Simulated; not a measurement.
# Wurtzite AgI

The numbers are results of r²SCAN (PAW), not measurements.

Settings: plane-wave cutoff 500 eV, 6×4×1 k mesh (along the axes of the cell as run), gaussian smearing 0.02 eV, scalar-relativistic PAW data made under PBE.

Cell: relaxed at this level.

```
Property                               Result
----------------------------------  ---------
surface energy of the (10-10) face  0.11 J/m²
ionisation potential of the slab      5.81 eV
```

The slab of 12 atoms is relaxed and unreconstructed.

Spin–orbit coupling is not included.

Cost on a shared machine: around 40 core-minutes (rough).
